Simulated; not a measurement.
Compare A (`CCC(=N)F`) with its isomer B (`C/C(F)=C/N`).

Calculated with an electronic-structure code (gas phase, PBE0-D4/def2-TZVP geometries, no zero-point term in ΔE). CCSD(T)/CBS adds triple-zeta CCSD(T) − MP2 to the extrapolated MP2 energy (def2 sets, frozen cores). DFT in def2-TZVPP. B3LYP here is the variant with VWN-RPA as its local correlation; programs differ in this. One conformer a species, not always the lowest.

Which is lower in electronic energy at CCSD(T)/CBS, and by how much? (An estimate is asked.)

Computed: A, by 47.8 kJ/mol.

Give E(B) − E(A) in kJ/mol with HF/def2-TZVPP, B3LYP-D4, CCSD/def2-TZVPP, B3LYP, MP2/def2-TZVPP, r2SCAN-D4, PBE0-D4. (An estimate is asked.)

The calculation gave: HF/def2-TZVPP 56.1, B3LYP-D4 43.9, CCSD/def2-TZVPP 53.5, B3LYP 43.5, MP2/def2-TZVPP 54.1, r2SCAN-D4 46.8, PBE0-D4 43.6. None reverses the order clearly.

Largest T1 diagnostic: 0.012.

Wall-clock times of runs on species here (11 atoms): PBE0-D4/def2-TZVPP single point (2 runs), 2.1 to 2.2 s each; PBE0-D4/def2-TZVP vibrational analysis, 2 min. They ran on 4 threads of Arm Neoverse V1 or Intel Xeon Platinum 8259CL. The hosts were shared, and the program was a development build.
